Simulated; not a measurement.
Input file:

```yaml
crystal:
  periodic: [false, false, false]
  atoms:
    - {symbol: C, position_ang: [0.000000, -1.189587, -0.766512]}
    - {symbol: Ge, position_ang: [0.000000, 0.073797, 0.755332]}
    - {symbol: Si, position_ang: [0.000000, 0.317856, -1.625785]}
basis:
  gaussian: {orbitals: STO-3G, point_charges: [{charge: -1.00, position_ang: [3.381, 0.297, -0.657]}]}
correlation: {active_space: {window: {electrons: 14, orbitals: 9}, states: [{multiplicity: 1, weights: [0.5, 0.5]}, {multiplicity: 3, weights: [1]}], root: 0}}
```

```sh
$ dft run in.yaml --threads 1 --pin off --events-out ev --progress --plain --max-ram 2393MiB
```

Log:

```
488 factors; integrals over basis functions are off by at most 3.4e-8 eV
mean field evaluation 1: about -64612.4914 eV, gradient 2.4e1 eV
mean field evaluation 2: about -64612.5144 eV, gradient 2.4e1 eV
mean field evaluation 4: about -64614.4709 eV, gradient 1.7e0 eV
mean field evaluation 8: about -64614.5220 eV, gradient 1.3e-1 eV
mean field evaluation 16: about -64605.9202 eV, gradient 2.3e1 eV
mean field -64614.52230405 eV, -2374.5398973776 hartree, gradient 2.9e-6 eV, S^2 0.000000; 1 other end points of the search recorded, 0 dependent functions left out
reference -64614.52230405 eV, -2374.5398973776 hartree; 26, 26 occupied and 6, 6 virtual orbitals, 488 factors
state -64616.86486557 eV, -2374.6259849255 hartree
state -64614.27518370 eV, -2374.5308158722 hartree
state -64615.72999374 eV, -2374.5842791552 hartree
Total energy: -64616.86486557 eV, -2374.6259849255 hartree
```

Ran on 1 thread of Arm Neoverse V1, shared host: 14 s wall, 0.14 GiB peak host memory.
